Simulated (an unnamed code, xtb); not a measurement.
## Worked example: C4H8O → C4H6O + H2

Species: C4H8O (ethyl vinyl ether) `C=COCC`, singlet; C4H6O (ethoxyacetylene) `C#COCC`, singlet; H2 (hydrogen), singlet. 

Shapes, held fixed at every level: PBE0-D4/def2-TZVP. Flexible molecules stand in one conformer, not always the lowest. Programs: unnamed code, xtb 6.7.1. Electronic energies: no zero-point or thermal term.

At CCSD(T)/CBS estimate; 1 Eh = 2625.50 kJ/mol:

| species | energy (Eh) |
| --- | --- |
| C4H8O | -232.165566 |
| C4H6O | -230.895477 |
| H2 | -1.175441 |

Work out ΔE of the reaction at this level.


1. Products less reactants: (-230.895477) + (-1.175441) − [(-232.165566)] = 0.094648 Eh = +248.5 kJ/mol.

Other levels give +240.9 (MP2/def2-TZVPP) to +260.0 kJ/mol (wB97X-V/def2-TZVPP). No measured value is set beside it here. The CBS estimate extrapolates MP2 from def2-TZVPP and def2-QZVPP and adds CCSD(T) − MP2 in the triple-zeta set, cores frozen; for H2 it overshoots the exact energy by about 1 mEh.

The unnamed code was a development build.
